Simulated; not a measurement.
C3H6FNO (`C=NC(C)(O)F`). Charge 0, multiplicity 1. The geometry is a stationary point of PBE0-D4/def2-TZVP. It is one conformer, not always the lowest.

```xyz
12

C    -0.269   -1.340    1.526
N    -0.340   -0.149    1.129
C     0.355    0.236   -0.058
C    -0.627    0.672   -1.123
O     1.240    1.218    0.317
F     1.099   -0.819   -0.609
H    -0.813   -1.615    2.429
H     0.308   -2.116    1.018
H    -0.083    0.991   -2.015
H    -1.227    1.498   -0.743
H    -1.283   -0.156   -1.392
H     1.640    1.579   -0.480
```

Problem. What is the dipole moment at PBE/def2-TZVPP? (Best estimate.)

Solution. The calculation gave: 1.44 D, with components (-0.51, -0.27, -1.32) D in this frame, pointing from negative to positive charge.

Problem. And with r2SCAN, B3LYP, ωB97M-V? (Estimate.)

Solution. Computed: r2SCAN 1.48 D, B3LYP 1.50 D, ωB97M-V 1.50 D.

Problem. Give the Mulliken charges with PBE, ωB97M-V, B3LYP in def2-TZVPP. (An estimate is asked.)

Solution. Computed: 
```json
{"atom": "C1", "PBE": "-0.09", "ωB97M-V": "-0.08", "B3LYP": "-0.10"}
{"atom": "N2", "PBE": "-0.16", "ωB97M-V": "-0.22", "B3LYP": "-0.21"}
{"atom": "C3", "PBE": "0.31", "ωB97M-V": "0.36", "B3LYP": "0.42"}
{"atom": "C4", "PBE": "-0.27", "ωB97M-V": "-0.30", "B3LYP": "-0.26"}
{"atom": "O5", "PBE": "-0.24", "ωB97M-V": "-0.26", "B3LYP": "-0.28"}
{"atom": "F6", "PBE": "-0.20", "ωB97M-V": "-0.23", "B3LYP": "-0.25"}
{"atom": "H7", "PBE": "0.10", "ωB97M-V": "0.12", "B3LYP": "0.12"}
{"atom": "H8", "PBE": "0.08", "ωB97M-V": "0.11", "B3LYP": "0.10"}
{"atom": "H9", "PBE": "0.08", "ωB97M-V": "0.09", "B3LYP": "0.07"}
{"atom": "H10", "PBE": "0.11", "ωB97M-V": "0.13", "B3LYP": "0.11"}
{"atom": "H11", "PBE": "0.09", "ωB97M-V": "0.11", "B3LYP": "0.09"}
{"atom": "H12", "PBE": "0.19", "ωB97M-V": "0.18", "B3LYP": "0.19"}
```

B3LYP here is the variant with VWN-RPA as its local correlation; programs differ in this.

Wall times of runs on this molecule (12 atoms): PBE0-D4/def2-TZVPP single point, 2.5 s; B97M-V/def2-TZVPP single point, 6 s; wB97M-V/def2-TZVPP single point, 7 s; PBE0-D4/def2-TZVP relaxation, 34 s; PBE0-D4/def2-TZVP vibrational analysis, 2.4 min. They ran on 4 threads (processor not recorded). The program was a development build.
